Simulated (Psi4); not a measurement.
# C3HP (SMILES C#CC#P) at M06-2X/6-311G(d,p) (sweep point 6)

What is the vertical ionisation energy of C3HP at M06-2X/6-311G** (sweep point 6)? 

The results are computed with Psi4 1.11.

**1. Starting point**

C3HP has 5 atoms, charge 0, and is taken as a singlet. As SMILES, `C#CC#P`. The shape comes from GFN2-xTB, which is rough for such elements, and wasn't checked as a minimum.

Bond lengths: C1–C2 1.212 Å, C2–C3 1.340 Å, C3–P4 1.565 Å, C1–H5 1.049 Å. Angles: C1–C2–C3 179.8°, C2–C3–P4 179.8°, C2–C1–H5 179.1°.

**2. The energy at M06-2X/6-311G(d,p) (sweep point 6)**

File input.inp:

```
memory 1600 mb

molecule molecule1 {
  0 1
  C      0.33642794     2.07238705    -1.50318265
  C      0.04013778     0.23457170    -0.16899821
  C     -0.29251071    -1.79278317     1.31109199
  P     -0.67096616    -4.15970294     3.04259134
  H      0.58693004     3.64554626    -2.68148358
  units bohr
  symmetry c1
}

set globals {
  reference            rks
  puream               true
  scf_type             pk
  dft_radial_points    99
  dft_spherical_points 590
}

e_tot = energy("m06-2x/6-311G**")
print_variables()
```

Launch:

```console
$ psi4 -i input.inp -o input.out -n 1
```

input.out (excerpt; [...] marks lines left out):

```text
[...]
  Running in c1 symmetry.
[...]
  Nuclear repulsion =  102.654797569829100
[...]
  Multiplicity = 1
[...]
  Nalpha       = 17
  Nbeta        = 17
[...]
   @RKS iter   1:  -455.86152005325334   -5.09429e-01   8.20963e-03 DIIS/ADIIS
[...]
   @RKS iter   9:  -456.12209994743336   -3.11208e-07   4.14557e-07 DIIS
[...]
 Multipole Moments:
 ------------------------------------------------------------------------------------
     Multipole            Electronic (a.u.)      Nuclear  (a.u.)        Total (a.u.)
 ------------------------------------------------------------------------------------
 L = 1.  Multiply by 2.5417464519 to convert [e a0] to [Debye]
 Dipole X            :         -0.5794172            0.6204471            0.0410299
 Dipole Y            :         -3.5968875            3.8499056            0.2530181
 Dipole Z            :          2.6336918           -2.8234402           -0.1897484
 Magnitude           :                                                    0.3189139
[...]
```

Run time: 15 s. Hardware: 1 thread of Intel Xeon Platinum 8375C at 2.90GHz (Ice Lake), shared host; peak memory 0.97 GiB.

**3. The doublet cation**

File job.dat:

```
memory 1600 mb

molecule {
  1 2
  C      0.33642794     2.07238705    -1.50318265
  C      0.04013778     0.23457170    -0.16899821
  C     -0.29251071    -1.79278317     1.31109199
  P     -0.67096616    -4.15970294     3.04259134
  H      0.58693004     3.64554626    -2.68148358
  units au
  symmetry c1
}

set reference uks
set puream true
set scf_type pk
set dft_radial_points 99
set dft_spherical_points 590
set maxiter 150

E, wfn = energy("m06-2x/6-311G**", return_wfn=True)
```

Launch:

```console
$ psi4 -i job.dat -o job.out -n 1
```

job.out (excerpt; [...] marks lines left out):

```text
[...]
  Running in c1 symmetry.
[...]
  Nuclear repulsion =  102.654797569829100
[...]
  Multiplicity = 2
[...]
  Nalpha       = 17
  Nbeta        = 16
[...]
   @UKS iter   2:  -455.36491715664380    2.63255e-01   8.76730e-03 ADIIS/DIIS
[...]
   @UKS iter  12:  -455.76748407438396   -3.98530e-08   6.14679e-07 DIIS
[...]
   @S^2 Observed:                7.781599493E-01
[...]
  @UKS Final Energy:  -455.76748407438396
   => Energetics <=
    Nuclear Repulsion Energy =            102.6547975698290998
    One-Electron Energy =                -820.4377761368951951
    Two-Electron Energy =                 280.8343077128031382
    DFT Exchange-Correlation Energy =     -18.8188132201210330
    Empirical Dispersion Energy =           0.0000000000000000
    VV10 Nonlocal Energy =                  0.0000000000000000
    Total Energy =                       -455.7674840743839582
[...]
 Multipole Moments:
 ------------------------------------------------------------------------------------
     Multipole            Electronic (a.u.)      Nuclear  (a.u.)        Total (a.u.)
 ------------------------------------------------------------------------------------
 L = 1.  Multiply by 2.5417464519 to convert [e a0] to [Debye]
 Dipole X            :         -0.5341018            0.6204471            0.0863453
 Dipole Y            :         -3.3175624            3.8499056            0.5323431
 Dipole Z            :          2.4299730           -2.8234402           -0.3934671
 Magnitude           :                                                    0.6675785
[...]
```

It took 29 s on 1 thread of Intel Xeon Platinum 8375C at 2.90GHz (Ice Lake), shared host; peak memory 0.98 GiB.

**4. Outcome**

At M06-2X/6-311G** (sweep point 6):

| quantity | value |
| --- | --- |
| singlet C3HP: total energy | -456.12210 Eh |
| singlet C3HP: dipole moment | 0.81 D |
| singlet C3HP: HOMO energy | -8.39 eV |
| singlet C3HP: LUMO energy | -1.39 eV |
| singlet C3HP: HOMO–LUMO gap | 7.00 eV |
| doublet cation: total energy | -455.76748 Eh |
| doublet cation: HOMO energy (highest over α and β) | -14.70 eV |
| doublet cation: LUMO energy (lowest over α and β) | -10.75 eV |
| doublet cation: ⟨S²⟩ | 0.778 |
| vertical ionisation energy (to the doublet cation) | 9.650 eV |

In words: Removing an electron at fixed nuclei costs 9.65 eV (223 kcal/mol). −ε(HOMO) before ionisation, 8.39 eV, is 1.26 eV below this ionisation energy.
